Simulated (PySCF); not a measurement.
Donors bound to In(CH3)3. All species are isolated molecules in the gas phase. One relaxed conformer stands for each flexible species; it need not be the lowest. Strings in code marks are SMILES.

Method: ωB97X-D3(BJ)/def2-TZVP // B3LYP-D3(BJ)/def2-SVP (PySCF). Delta-SCF ions had no search for a lower state. Excitations are Tamm–Dancoff values on a coarser integration grid. The basis has no diffuse functions, so Rydberg states are missing or too high.

```json
[
 {"species": "free base NH3 (`N`)", "S1 excitation (TDA) (eV)": "–", "vertical ionisation energy (Delta-SCF) (eV)": "11.07", "dipole moment (D)": "1.80", "T1 excitation (TDA) (eV)": "–", "HOMO (eV)": "-10.38"},
 {"species": "adduct with CO ([In(CH3)3(CO)])", "S1 excitation (TDA) (eV)": "5.86", "vertical ionisation energy (Delta-SCF) (eV)": "8.94", "dipole moment (D)": "1.15", "T1 excitation (TDA) (eV)": "–", "HOMO (eV)": "-9.19"},
 {"species": "free base pyridine", "S1 excitation (TDA) (eV)": "5.24", "vertical ionisation energy (Delta-SCF) (eV)": "9.69", "dipole moment (D)": "2.24", "T1 excitation (TDA) (eV)": "4.36", "HOMO (eV)": "-9.83"},
 {"species": "free base CH3CN (`CC#N`)", "S1 excitation (TDA) (eV)": "7.77", "vertical ionisation energy (Delta-SCF) (eV)": "12.31", "dipole moment (D)": "4.03", "T1 excitation (TDA) (eV)": "6.49", "HOMO (eV)": "-11.98"}
]
```
